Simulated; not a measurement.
A run for the program: R-CCSD(T)/aug-cc-pV(T+d)Z on C2H2 (SMILES C#C). Files ending in .json are basis or fitting sets from the Basis Set Exchange.

Input:
```yaml
crystal:
  periodic: [false, false, false]
  atoms:
    - {symbol: C, position_ang: [0.41051972, 0.07596698, 0.03502410]}
    - {symbol: C, position_ang: [0.55043701, -0.81996688, -0.74703761]}
    - {symbol: H, position_ang: [0.28303593, 0.85982101, 0.74464672]}
    - {symbol: H, position_ang: [0.67620536, -1.60768192, -1.44911977]}
basis:
  gaussian:
    orbitals: aug-cc-pV_T+d_Z.json
magnetization: {spin_polarized: false}
correlation: {method: ccsd_t, electrons: outside_noble_gas}
scf: {lower_state_search: off}
```

The log:

```
WARN dft: RAYON_NUM_THREADS=1 ignored (pool sized by the plan → 1); use --threads N
Functional definition: HF
these checks for a lower state are left out or cut short: stability, starts, cluster_reference, orbital_swaps, neighbouring_geometries, increment
integrals: 0.28 GiB planned
800 factors; integrals over basis functions are off by at most 3.6e-4 eV
mean field: 0.22 GiB planned
mean field evaluation 1: about -2089.5629 eV, gradient 2.5e1 eV
mean field evaluation 2: about -2089.5642 eV, gradient 2.5e1 eV
mean field evaluation 4: about -2091.1991 eV, gradient 1.8e0 eV
mean field evaluation 8: about -2091.2104 eV, gradient 4.5e-5 eV
mean field -2091.21036812 eV, -76.8505635552 hartree, gradient 9.9e-7 eV, S^2 0.000000; 0 other end points of the search recorded, 0 dependent functions left out
2 core orbitals not correlated
reference -2091.21036812 eV, -76.8505635552 hartree; 5, 5 occupied and 131, 131 virtual orbitals, 800 factors
second order -8.51920162 eV of doubles, -0.00000000 eV of singles
coupled cluster: 0.72 GiB planned
cycle   1  -8.50920038 eV  change    1.0e-2 eV  update   7.1e-2
cycle   2  -8.76882712 eV  change   -2.6e-1 eV  update   2.2e-2
cycle   3  -8.82790697 eV  change   -5.9e-2 eV  update   1.1e-2
cycle   4  -8.83001499 eV  change   -2.1e-3 eV  update   3.0e-3
cycle   5  -8.83194007 eV  change   -1.9e-3 eV  update   8.4e-4
cycle   6  -8.83210867 eV  change   -1.7e-4 eV  update   2.1e-4
cycle   7  -8.83216643 eV  change   -5.8e-5 eV  update   4.6e-5
cycle   8  -8.83219323 eV  change   -2.7e-5 eV  update   1.4e-5
cycle   9  -8.83219319 eV  change    3.2e-8 eV  update   3.6e-6
perturbative correction -0.45547355 eV, -0.0167383444 hartree
Total energy: -2100.49803487 eV, -77.1918790128 hartree
Checks for a lower state left out: stability, starts, cluster_reference, orbital_swaps, neighbouring_geometries, increment
```

The run converged.

Cost: around 11 core-seconds (rough).
